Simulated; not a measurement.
**Molecular dynamics of C2H5N3**

Input file:

```yaml
crystal:
  periodic: [false, false, false]
  atoms:
    - { symbol: "N", position_ang: [-0.577092, 0.920917, -1.311027] }
    - { symbol: C, position_ang: [0.067412, 0.271002, -0.302027] }
    - { symbol: C, position_ang: [-0.878058, -0.681582, 0.4329] }
    - { symbol: "N", position_ang: [-0.198497, -1.266077, 1.392795] }
    - { symbol: "N", position_ang: [1.300214, 0.369817, 0.068218] }
    - { symbol: H, position_ang: [-1.551253, 0.701636, -1.442333] }
    - { symbol: H, position_ang: [-0.127155, 1.591928, -1.910402] }
    - { symbol: H, position_ang: [-0.64099, -1.937453, 2.001329] }
    - { symbol: H, position_ang: [0.796711, -1.040687, 1.52892] }
    - { symbol: H, position_ang: [1.891908, 1.019401, -0.455474] }
basis:
  gaussian: { orbitals: "6-31G" }
hamiltonian:
  xc: cam_b3lyp
md:
  timestep: 1.0
  n_steps: 300
  ensemble: nvt_langevin
  temperature: 300.0
  initial_velocities: maxwell_boltzmann
  seed: 867204
  friction: 0.005
scf:
  lower_state_search: "off"
```

Run as:

```bash
$ dft run input.yaml --threads 1 --pin off --max-ram 2048MiB --backend cpu --events-out ev --progress --plain --runs-dir out
```

It starts from a relaxed structure.

Output, in part (one step line in 6, the closing report, with atoms numbered from 0):

```
md step     0: t =     0.00 fs  T =   270.0 K  F+E_penalty+E_count = -6617.74133461 eV  E_kin = 0.349002 eV  (15 SCF iters)
md step     6: t =     6.00 fs  T =   119.6 K  F+E_penalty+E_count = -6617.52516252 eV  E_kin = 0.154591 eV  (21 SCF iters)
md step    12: t =    12.00 fs  T =   144.9 K  F+E_penalty+E_count = -6617.55612573 eV  E_kin = 0.187244 eV  (22 SCF iters)
md step    18: t =    18.00 fs  T =   187.8 K  F+E_penalty+E_count = -6617.59965729 eV  E_kin = 0.242710 eV  (22 SCF iters)
md step    24: t =    24.00 fs  T =   117.9 K  F+E_penalty+E_count = -6617.51476946 eV  E_kin = 0.152459 eV  (23 SCF iters)
md step    30: t =    30.00 fs  T =   142.6 K  F+E_penalty+E_count = -6617.54286111 eV  E_kin = 0.184324 eV  (22 SCF iters)
md step    36: t =    36.00 fs  T =   121.0 K  F+E_penalty+E_count = -6617.51827100 eV  E_kin = 0.156387 eV  (22 SCF iters)
md step    42: t =    42.00 fs  T =   176.1 K  F+E_penalty+E_count = -6617.58695698 eV  E_kin = 0.227628 eV  (21 SCF iters)
md step    48: t =    48.00 fs  T =   170.0 K  F+E_penalty+E_count = -6617.55867536 eV  E_kin = 0.219693 eV  (22 SCF iters)
md step    54: t =    54.00 fs  T =   151.4 K  F+E_penalty+E_count = -6617.52749997 eV  E_kin = 0.195710 eV  (22 SCF iters)
md step    60: t =    60.00 fs  T =   189.6 K  F+E_penalty+E_count = -6617.54166700 eV  E_kin = 0.245099 eV  (22 SCF iters)
md step    66: t =    66.00 fs  T =   194.5 K  F+E_penalty+E_count = -6617.55677316 eV  E_kin = 0.251439 eV  (21 SCF iters)
md step    72: t =    72.00 fs  T =   108.1 K  F+E_penalty+E_count = -6617.46086845 eV  E_kin = 0.139710 eV  (22 SCF iters)
md step    78: t =    78.00 fs  T =   200.3 K  F+E_penalty+E_count = -6617.60356302 eV  E_kin = 0.258914 eV  (21 SCF iters)
md step    84: t =    84.00 fs  T =    96.3 K  F+E_penalty+E_count = -6617.51327112 eV  E_kin = 0.124538 eV  (22 SCF iters)
md step    90: t =    90.00 fs  T =   158.0 K  F+E_penalty+E_count = -6617.56429612 eV  E_kin = 0.204276 eV  (22 SCF iters)
md step    96: t =    96.00 fs  T =   141.9 K  F+E_penalty+E_count = -6617.52812516 eV  E_kin = 0.183478 eV  (21 SCF iters)
md step   102: t =   102.00 fs  T =   231.6 K  F+E_penalty+E_count = -6617.59478840 eV  E_kin = 0.299363 eV  (21 SCF iters)
md step   108: t =   108.00 fs  T =   250.5 K  F+E_penalty+E_count = -6617.65987025 eV  E_kin = 0.323787 eV  (22 SCF iters)
md step   114: t =   114.00 fs  T =   196.5 K  F+E_penalty+E_count = -6617.54197343 eV  E_kin = 0.253970 eV  (22 SCF iters)
md step   120: t =   120.00 fs  T =   226.5 K  F+E_penalty+E_count = -6617.54615694 eV  E_kin = 0.292792 eV  (22 SCF iters)
md step   126: t =   126.00 fs  T =   252.5 K  F+E_penalty+E_count = -6617.60026181 eV  E_kin = 0.326343 eV  (22 SCF iters)
md step   132: t =   132.00 fs  T =   251.8 K  F+E_penalty+E_count = -6617.58845544 eV  E_kin = 0.325420 eV  (22 SCF iters)
md step   138: t =   138.00 fs  T =   198.6 K  F+E_penalty+E_count = -6617.51086054 eV  E_kin = 0.256704 eV  (22 SCF iters)
md step   144: t =   144.00 fs  T =   220.7 K  F+E_penalty+E_count = -6617.48465595 eV  E_kin = 0.285331 eV  (22 SCF iters)
md step   150: t =   150.00 fs  T =   214.8 K  F+E_penalty+E_count = -6617.48632650 eV  E_kin = 0.277712 eV  (22 SCF iters)
md step   156: t =   156.00 fs  T =   245.2 K  F+E_penalty+E_count = -6617.54269691 eV  E_kin = 0.316920 eV  (22 SCF iters)
md step   162: t =   162.00 fs  T =   180.2 K  F+E_penalty+E_count = -6617.46076730 eV  E_kin = 0.232981 eV  (21 SCF iters)
md step   168: t =   168.00 fs  T =   190.7 K  F+E_penalty+E_count = -6617.49803514 eV  E_kin = 0.246500 eV  (22 SCF iters)
md step   174: t =   174.00 fs  T =   270.2 K  F+E_penalty+E_count = -6617.58812395 eV  E_kin = 0.349207 eV  (22 SCF iters)
md step   180: t =   180.00 fs  T =   188.5 K  F+E_penalty+E_count = -6617.48801675 eV  E_kin = 0.243612 eV  (22 SCF iters)
md step   186: t =   186.00 fs  T =   213.0 K  F+E_penalty+E_count = -6617.53024171 eV  E_kin = 0.275323 eV  (22 SCF iters)
md step   192: t =   192.00 fs  T =   231.5 K  F+E_penalty+E_count = -6617.54486245 eV  E_kin = 0.299229 eV  (22 SCF iters)
md step   198: t =   198.00 fs  T =   192.1 K  F+E_penalty+E_count = -6617.51004915 eV  E_kin = 0.248358 eV  (22 SCF iters)
md step   204: t =   204.00 fs  T =   200.9 K  F+E_penalty+E_count = -6617.54527026 eV  E_kin = 0.259626 eV  (22 SCF iters)
md step   210: t =   210.00 fs  T =   214.4 K  F+E_penalty+E_count = -6617.58057354 eV  E_kin = 0.277092 eV  (22 SCF iters)
md step   216: t =   216.00 fs  T =   216.1 K  F+E_penalty+E_count = -6617.55586146 eV  E_kin = 0.279310 eV  (22 SCF iters)
md step   222: t =   222.00 fs  T =   213.2 K  F+E_penalty+E_count = -6617.53774530 eV  E_kin = 0.275601 eV  (23 SCF iters)
md step   228: t =   228.00 fs  T =   222.6 K  F+E_penalty+E_count = -6617.50798695 eV  E_kin = 0.287671 eV  (22 SCF iters)
md step   234: t =   234.00 fs  T =   223.1 K  F+E_penalty+E_count = -6617.54911661 eV  E_kin = 0.288415 eV  (23 SCF iters)
md step   240: t =   240.00 fs  T =   268.5 K  F+E_penalty+E_count = -6617.55628969 eV  E_kin = 0.347098 eV  (22 SCF iters)
md step   246: t =   246.00 fs  T =   247.8 K  F+E_penalty+E_count = -6617.44779840 eV  E_kin = 0.320249 eV  (22 SCF iters)
md step   252: t =   252.00 fs  T =   287.0 K  F+E_penalty+E_count = -6617.50894433 eV  E_kin = 0.371028 eV  (21 SCF iters)
md step   258: t =   258.00 fs  T =   301.8 K  F+E_penalty+E_count = -6617.46508377 eV  E_kin = 0.390161 eV  (21 SCF iters)
md step   264: t =   264.00 fs  T =   375.2 K  F+E_penalty+E_count = -6617.56089136 eV  E_kin = 0.485012 eV  (21 SCF iters)
md step   270: t =   270.00 fs  T =   367.1 K  F+E_penalty+E_count = -6617.54869257 eV  E_kin = 0.474461 eV  (22 SCF iters)
md step   276: t =   276.00 fs  T =   282.4 K  F+E_penalty+E_count = -6617.45483922 eV  E_kin = 0.365032 eV  (21 SCF iters)
md step   282: t =   282.00 fs  T =   290.6 K  F+E_penalty+E_count = -6617.42528914 eV  E_kin = 0.375688 eV  (22 SCF iters)
md step   288: t =   288.00 fs  T =   327.7 K  F+E_penalty+E_count = -6617.48633518 eV  E_kin = 0.423649 eV  (21 SCF iters)
md step   294: t =   294.00 fs  T =   307.5 K  F+E_penalty+E_count = -6617.46951585 eV  E_kin = 0.397469 eV  (22 SCF iters)
md step   300: t =   300.00 fs  T =   304.2 K  F+E_penalty+E_count = -6617.49591779 eV  E_kin = 0.393221 eV  (22 SCF iters)
Total energy: -6617.49601428 eV, -243.1884930251 hartree
Atom 0 at    -0.420970     0.497869    -2.039684 Å, force    -0.243396     0.346301     0.724508 eV/Å
Atom 1 at     0.168339     0.418651    -0.788123 Å, force     0.366772    -1.015718    -0.852254 eV/Å
Atom 2 at    -0.939125     0.292102     0.269828 Å, force    -0.273723     0.070749    -1.410613 eV/Å
Atom 3 at    -0.420204     0.554396     1.423512 Å, force    -0.182566    -0.179356     0.356675 eV/Å
Atom 4 at     1.461077     0.295574    -0.528700 Å, force    -2.225836     0.529855    -0.130153 eV/Å
Atom 5 at    -1.436367     0.536377    -2.100285 Å, force     0.508946    -0.132489     0.290301 eV/Å
Atom 6 at     0.098648     0.644807    -2.878885 Å, force     0.351140     0.004790    -0.312768 eV/Å
Atom 7 at    -0.949575     0.492698     2.267463 Å, force    -0.196039     0.017950     0.452260 eV/Å
Atom 8 at     0.562312     0.697328     1.444214 Å, force     1.585170     0.387093     0.724097 eV/Å
Atom 9 at     2.011653     0.315078    -1.394315 Å, force     0.309532    -0.029174     0.157947 eV/Å
Dipole moment:    -0.033218     0.243163    -0.162366 e Å
```

All steps were run. The mean temperature of the second half is 16 % below the set value. A run of 0.3 ps of so small a system gives no equilibrium averages. Limits of this set-up: no polarisation functions.

The same pairs are bonded in the first frame and the last. Pairs count as bonded within 1.25 times the sum of covalent radii (0.12 Å more for H–H).

Last frame:

```xyz
10
Properties=species:S:1:pos:R:3
N -0.421 0.498 -2.040
C 0.168 0.419 -0.788
C -0.939 0.292 0.270
N -0.420 0.554 1.423
N 1.461 0.296 -0.529
H -1.436 0.536 -2.100
H 0.099 0.645 -2.879
H -0.950 0.493 2.268
H 0.562 0.697 1.444
H 2.012 0.315 -1.394
```

Run time: 11 min on 1 thread of Arm Neoverse V2, with other jobs on the host, peak memory 0.11 GiB.
